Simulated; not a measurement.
Species: C3H10O2Si (charge 0, singlet). SMILES: CO[SiH2]CCO
Coordinates optimised at B3LYP-D3(BJ)/def2-TZVP:
```
Si
O 1 1.6472
C 2 1.4171 1 123.59
H 3 1.0899 2 108.15 1 -180.00
H 3 1.0949 4 108.64 2 -120.96
H 3 1.0949 4 108.64 5 -118.07
H 1 1.4887 2 110.14 3 59.00
H 1 1.4887 7 107.16 2 119.81
C 1 1.8689 7 111.28 8 121.86
H 9 1.0938 1 108.38 7 62.54
H 9 1.0938 10 106.74 1 -116.55
C 9 1.5161 10 109.35 11 -118.19
H 12 1.0974 9 110.26 10 -62.39
H 12 1.0974 13 107.61 9 120.29
O 12 1.4281 13 110.21 14 120.20
H 15 0.9631 12 108.75 13 -59.31
```


Property: enthalpy of formation at 298 K (from the atomisation energy, B3LYP-D3(BJ)/def2-TZVP harmonic zero-point and thermal terms from the program, and the atoms' enthalpies of formation in the G2/97 table, which holds older values for B and Si; no spin-orbit terms, and no core term in the frozen-core levels), in kJ/mol. Correlated levels leave the core frozen unless marked. UHF or UKS for open shells. No spin-orbit coupling. Non-relativistic. The coupled-cluster limit lacks core correlation, which all-electron functionals hold. CBS(X,Y): correlation extrapolated as X^-3; Hartree-Fock from the larger set.

| level | program | enthalpy of formation at 298 K (kJ/mol) |
|---|---|---|
| HF/aug-cc-pV(D+d)Z | unnamed code | 1206.5 |
| SVWN5/def2-TZVPD | unnamed code | -1311.0 |
| PBE-D4/def2-TZVPD | unnamed code + dftd4 | -552.5 |
| BLYP-D3(BJ)/def2-TZVPD | unnamed code + dftd3 | -442.4 |
| r2SCAN0/def2-TZVPD | unnamed code | -381.3 |
| HSE06-D3(BJ)/def2-TZVPD | unnamed code + dftd3 | -461.0 |
| LC-wPBE-D3(BJ)/def2-TZVPD | unnamed code + dftd3 | -473.1 |

Q: What does CCSD(T)/CBS(cc-pV(T+d)Z,cc-pV(Q+d)Z) give?

A: -480.8 kJ/mol, so LC-wPBE-D3(BJ)/def2-TZVPD differs from it by 7.7 kJ/mol.
